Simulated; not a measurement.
in.yaml

```yaml
crystal:
  periodic: [false, false, false]
  atoms:
    - {symbol: Si, position_ang: [0.000000, -0.471221, 0.000000]}
    - {symbol: O, position_ang: [0.000000, 0.413593, -1.306543]}
    - {symbol: O, position_ang: [0.000000, 0.413593, 1.306543]}
basis:
  gaussian: {orbitals: cc-pVDZ}
total_charge: 1
magnetization: {spin_polarized: true, initial_magnetization: 3}
correlation: {method: ccsd_t, electrons: outside_noble_gas}
output: {forces: true}
```

```sh
$ dft run in.yaml --threads 1 --pin off --events-out ev --progress --plain --max-ram 2393MiB
```

Log:

```
443 factors; integrals over basis functions are off by at most 3.6e-4 eV
mean field evaluation 1: about -11917.4865 eV, gradient 3.0e1 eV
mean field evaluation 2: about -11917.5652 eV, gradient 3.0e1 eV
mean field evaluation 4: about -11922.4491 eV, gradient 3.8e0 eV
mean field evaluation 8: about -11922.7896 eV, gradient 1.6e-1 eV
mean field evaluation 16: about -11922.7907 eV, gradient 3.8e-2 eV
mean field evaluation 32: about -11923.6688 eV, gradient 3.8e0 eV
mean field evaluation 64: about -11922.7916 eV, gradient 1.9e-2 eV
mean field evaluation 96: about -11924.9488 eV, gradient 7.3e-2 eV
mean field evaluation 128: about -11924.4146 eV, gradient 9.8e-1 eV
mean field evaluation 160: about -11924.4632 eV, gradient 5.6e-1 eV
...
mean field -11925.05716969 eV, -438.2377678919 hartree, gradient 1.3e-6 eV, S^2 3.767891; 16 other end points of the search recorded, 0 dependent functions left out
determinant -11925.05716969 eV, -438.2377678919 hartree, with singles and doubles -11934.76807757 eV, -438.5946371745 hartree
determinant -11925.04479265 eV, -438.2373130443 hartree, with singles and doubles -11934.68678949 eV, -438.5916498925 hartree
determinant -11924.43496484 eV, -438.2149022857 hartree, with singles and doubles -11934.06126057 eV, -438.5686621286 hartree
determinant -11922.79176420 eV, -438.1545157759 hartree, with singles and doubles -11934.46068799 eV, -438.5833408155 hartree
determinant -11925.05716969 eV, -438.2377678919 hartree, with singles and doubles -11934.83881339 eV, -438.5972366679 hartree
determinant -11925.04479265 eV, -438.2373130443 hartree, with singles and doubles -11934.69147521 eV, -438.5918220896 hartree
determinant -11922.79176420 eV, -438.1545157759 hartree, with singles and doubles -11934.48214620 eV, -438.5841293903 hartree
7 core orbitals not correlated: weight in the atoms' cores, before any rotation towards them, 1.000 or more for the frozen orbitals, at most 0.000 for the correlated occupied ones
reference -11922.79176420 eV, -438.1545157759 hartree; 9, 6 occupied and 30, 33 virtual orbitals, 443 factors
second order -10.74074782 eV of doubles, -0.00000000 eV of singles
...
cycle  10  -11.68928806 eV  change    2.5e-3 eV  update   4.5e-4
cycle  11  -11.69079968 eV  change   -1.5e-3 eV  update   2.9e-4
cycle  12  -11.69049616 eV  change    3.0e-4 eV  update   1.5e-4
cycle  13  -11.69043381 eV  change    6.2e-5 eV  update   6.9e-5
cycle  14  -11.69037487 eV  change    5.9e-5 eV  update   2.7e-5
cycle  15  -11.69038462 eV  change   -9.7e-6 eV  update   1.2e-5
cycle  16  -11.69038159 eV  change    3.0e-6 eV  update   5.7e-6
cycle  17  -11.69038016 eV  change    1.4e-6 eV  update   2.7e-6
cycle  18  -11.69038136 eV  change   -1.2e-6 eV  update   1.1e-6
cycle  19  -11.69038067 eV  change    6.9e-7 eV  update   5.2e-7
perturbative correction -0.71475850 eV, -0.0262668903 hartree
WARN: these amplitudes may be one of several solutions (largest doubles amplitude 0.25, level shift 5.07 eV)
the calculation of the forces begins
Total energy: -11935.19690337 eV, -438.6103962319 hartree
Atom 0 at     0.000000    -0.471221     0.000000 Å, force    -0.000000    -5.523386     0.000000 eV/Å
Atom 1 at     0.000000     0.413593    -1.306543 Å, force     0.000000     2.761693    -3.195013 eV/Å
Atom 2 at     0.000000     0.413593     1.306543 Å, force    -0.000000     2.761693     3.195012 eV/Å
Dipole moment:    -0.000000    -0.503470    -0.000000 e Å
```

Forces (eV/Å):
```
Si   0.000 -5.523  0.000
O    0.000  2.762 -3.195
O    0.000  2.762  3.195
```

The determinant lies 2.27 eV above the lowest one of its kind in the log. Its ⟨S²⟩ is 4.07 against 3.75 for a pure state. The T1 diagnostic is 0.054.

Ran on 1 thread of Arm Neoverse V2, shared host: 16 s wall, 0.18 GiB peak host memory.
